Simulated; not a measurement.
Debugging an active-space calculation of Cl2Si, SMILES Cl[Si]Cl (the Python package of the program (0.2.0)).

`cl2si.py`:
```python
"""Static correlation in Cl2Si: natural occupations of an active space."""

import dft

BASIS_SET = "cc-pVDZ"


def main() -> None:
    geometry_ang = [
        ("Cl", (0.21015, 1.75807, 0.30937)),
        ("Si", (-0.62053, -0.00844, -0.34006)),
        ("Cl", (0.41038, -1.74963, 0.03069)),
    ]
    mol = dft.Crystal.molecule()
    for symbol, xyz in geometry_ang:
        mol = mol.atom(symbol, xyz)

    job = (
        mol.calculation()
        .basis(gaussian=BASIS_SET)
        .correlation(active_electrons=4, active_orbitals=4)
    )
    for method in ["sc_nevpt2"]:
        report = (job if method is None else job.correlation(method)).run(cores=2, threads=1, backend="cpu").report
        space = report["configurations"]
        state = space["states"][0]
        print(method or "casscf", f"total {report['free_energy_ev'] / 27.211386246:.6f} Ha, active-space state {state['energy']['hartree']:.6f} Ha, mean field {report['reference_energy_ev'] / 27.211386246:.6f} Ha")
        print("  determinants", state["n_determinants"], " natural occupations", [round(n, 3) for n in space["natural_occupations"]])
    print("effectively unpaired electrons, sum of min(n, 2 - n):", round(sum(min(n, 2 - n) for n in space["natural_occupations"]), 3))


if __name__ == "__main__":
    main()
```

```console
$ python cl2si.py
Traceback (most recent call last):
  File "cl2si.py", line 33, in <module>
    main()
    ~~~~^^
  File "cl2si.py", line 24, in main
    report = (job if method is None else job.correlation(method)).run(cores=2, threads=1, backend="cpu").report
             ~~~~~~~~~~~~~~~~~~~~~~~~~~~~~~~~~~~~~~~~~~~~~~~~~~~~~~~~^^^^^^^^^^^^^^^^^^^^^^^^^^^^^^^^^^^
TypeError: Calculation.run() got an unexpected keyword argument 'cores'
$ echo $?
1
```

Find the fault and give the corrected script.

The fault: run() has no such keyword. The correction:

```diff
--- before
+++ after
@@ -23,3 +23,3 @@
     for method in ["sc_nevpt2"]:
-        report = (job if method is None else job.correlation(method)).run(cores=2, threads=1, backend="cpu").report
+        report = (job if method is None else job.correlation(method)).run(threads=1, backend="cpu").report
         space = report["configurations"]
```

The mended script runs so:

`python cl2si.py` gives:
```text
sc_nevpt2 total -1208.340255 Ha, active-space state -1208.025560 Ha, mean field -1207.995618 Ha
  determinants 18  natural occupations [1.987, 1.914, 0.086, 0.013]
effectively unpaired electrons, sum of min(n, 2 - n): 0.199
```

Total energies depend on the basis set; only differences at equal settings carry meaning. The geometry is a force-field or estimated start, not a minimum of this method, and the basis set is short of its limit. The active space starts as a window about the frontier orbitals and is then optimised, not chosen by chemistry. Timing: 5.1 s on 1 thread of Arm Neoverse V1, with other jobs on the host, peak memory 0.18 GiB.
